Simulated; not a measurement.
Input file:

```yaml
crystal:
  periodic: [false, false, false]
  atoms:
    - {symbol: Zr, position_ang: [0.000000, 0.000000, 0.387237]}
    - {symbol: N, position_ang: [0.000000, 0.000000, -2.127769]}
    - {symbol: H, position_ang: [0.000000, -0.821054, -2.739374]}
    - {symbol: H, position_ang: [0.000000, 0.821054, -2.739374]}
basis:
  gaussian: {orbitals: def2-TZVPP}
total_charge: 1
magnetization: {spin_polarized: true, initial_magnetization: 6}
correlation: {method: ccsdt_q, electrons: outside_noble_gas}
```

```sh
$ dft run in.yaml --threads 2 --pin off --events-out ev --progress --plain --max-ram 15360MiB --backend cuda --devices 0, --max-vram 18GiB
```

The program prints:

```
1461 factors; integrals over basis functions are off by at most 1.8e-7 eV
mean field evaluation 1: about -2760.7069 eV, gradient 1.9e1 eV
mean field evaluation 2: about -2760.7276 eV, gradient 1.9e1 eV
mean field evaluation 4: about -2763.5233 eV, gradient 2.8e0 eV
mean field evaluation 8: about -2763.7385 eV, gradient 1.7e0 eV
mean field evaluation 16: about -2765.2762 eV, gradient 1.0e-1 eV
mean field evaluation 32: about -2763.4930 eV, gradient 2.1e0 eV
mean field evaluation 64: about -2763.5052 eV, gradient 1.1e0 eV
mean field evaluation 96: about -2764.8411 eV, gradient 1.3e-1 eV
mean field evaluation 128: about -2765.2763 eV, gradient 4.1e-2 eV
mean field evaluation 160: about -2765.1723 eV, gradient 3.7e0 eV
...
cycle  15  -5.38982236 eV  change    4.3e-5 eV  update   4.4e-5
cycle  16  -5.38982347 eV  change   -1.1e-6 eV  update   3.1e-5
cycle  17  -5.38982834 eV  change   -4.9e-6 eV  update   2.1e-5
cycle  18  -5.38983563 eV  change   -7.3e-6 eV  update   1.3e-5
cycle  19  -5.38983664 eV  change   -1.0e-6 eV  update   8.8e-6
cycle  20  -5.38983386 eV  change    2.8e-6 eV  update   6.2e-6
cycle  21  -5.38983350 eV  change    3.6e-7 eV  update   3.7e-6
cycle  22  -5.38983417 eV  change   -6.8e-7 eV  update   2.4e-6
cycle  23  -5.38983442 eV  change   -2.5e-7 eV  update   1.6e-6
cycle  24  -5.38983450 eV  change   -8.2e-8 eV  update   1.0e-6
perturbative correction -0.00401579 eV, -0.0001475777 hartree
Total energy: -2770.67022284 eV, -101.8202526616 hartree
```

Ran on 2 threads of AMD EPYC 7R13 with a shared H100 80 GB, shared host: 28 s wall, 1.2 GiB peak host memory.
